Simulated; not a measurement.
`FC1C=NC1`. Charge 0, multiplicity 1.

Cartesian coordinates in Å:
```
F 1.587 -0.632 0.855
C 0.348 -0.078 0.660
C 0.238 1.120 -0.234
N -0.599 0.643 -1.077
C -0.544 -0.699 -0.434
H -0.133 0.035 1.636
H 0.643 2.130 -0.213
H -1.519 -1.092 -0.137
H -0.021 -1.426 -1.056
```

Task: List the harmonic frequencies (cm⁻¹, unscaled) at PBE0-D4/def2-TZVP. (An estimate is asked.)

Result: the program gave: 220, 386, 517, 749, 899, 921, 980, 1036, 1082, 1116, 1172, 1238, 1257, 1306, 1386, 1478, 1670, 3076, 3083, 3146, 3164.

Task: Is this a minimum?

Result: Yes, all 21 modes are real.

Task: Give the ideal-gas thermochemistry at 298.15 K and 1 bar (rigid rotor, harmonic oscillator; point group C1, symmetry number 1).

Result: Zero-point energy 178.7 kJ/mol; H(298) − E = 192.5 kJ/mol; entropy 285.3 J/(mol·K), of which translation 162.4, rotation 103.7, vibration 19.2; G(298) − E = 107.4 kJ/mol.

Task: And at 400, 500, 600, 800 and 1000 K?

Result: 
| T (K) | H − E (kJ/mol) | S (J/mol/K) | G − E (kJ/mol) |
| --- | --- | --- | --- |
| 400 | 200.5 | 308.3 | 77.2 |
| 500 | 210.3 | 330.2 | 45.3 |
| 600 | 221.8 | 351.0 | 11.2 |
| 800 | 248.3 | 389.0 | -62.9 |
| 1000 | 278.4 | 422.5 | -144.1 |

Task: Rotational constants (cm⁻¹)?

Result: 0.4058, 0.1593, 0.1281.

Wall times of runs on this molecule (9 atoms): PBE0-D4/def2-TZVP relaxation, 28 s; PBE0-D4/def2-TZVP vibrational analysis, 1.9 min. They ran on 2 threads of Arm Neoverse V2. The hosts were shared, so the times are rough. The program was a development build.
